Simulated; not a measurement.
Input (PBE0/def2-TZVPD):

Input:
```yaml
crystal:
  periodic: [false, false, false]
  atoms:
    - {symbol: Al, position_ang: [-0.08848961, 0.15669812, 0.36540634]}
    - {symbol: F, position_ang: [-1.32578174, -0.90602136, -0.15113852]}
    - {symbol: F, position_ang: [0.07325047, 1.39829894, -0.80050560]}
    - {symbol: F, position_ang: [1.38034959, -0.71861932, 0.42383495]}
basis:
  gaussian:
    orbitals: def2-TZVPD
hamiltonian:
  xc: {name: PBE0}
total_charge: -1
magnetization: {spin_polarized: true, initial_magnetization: 1}
output: {forces: true}
```

End of the output:

```
integrals: 0.07 GiB planned
885 factors; their error is unknown
mean field: 0.82 GiB planned
mean field evaluation 1: about -14747.4562 eV, gradient 6.7e0 eV
mean field evaluation 2: about -14747.6261 eV, gradient 7.0e0 eV
mean field evaluation 4: about -14747.7747 eV, gradient 4.0e-1 eV
mean field evaluation 8: about -14747.8125 eV, gradient 5.3e-2 eV
mean field evaluation 16: about -14747.8125 eV, gradient 1.1e-5 eV
mean field -14747.81250738 eV, -541.9721132198 hartree, gradient 1.1e-5 eV, S^2 0.750644; 0 other end points of the search recorded, 0 dependent functions left out
the calculation of the forces begins
reference -14747.81255410 eV, -541.9721149366 hartree; 21, 20 occupied and 142, 143 virtual orbitals, 885 factors
Total energy: -14747.81255410 eV, -541.9721149366 hartree
Atom 0 at    -0.088490     0.156698     0.365406 Å, force     0.080184    -0.141824    -0.330822 eV/Å
Atom 1 at    -1.325782    -0.906021    -0.151139 Å, force     0.143207     0.150410     0.107176 eV/Å
Atom 2 at     0.073250     1.398299    -0.800506 Å, force    -0.030551    -0.135711     0.187830 eV/Å
Atom 3 at     1.380350    -0.718619     0.423835 Å, force    -0.192840     0.127125     0.035816 eV/Å
Dipole moment:     0.034276    -0.060700    -0.141545 e Å
```
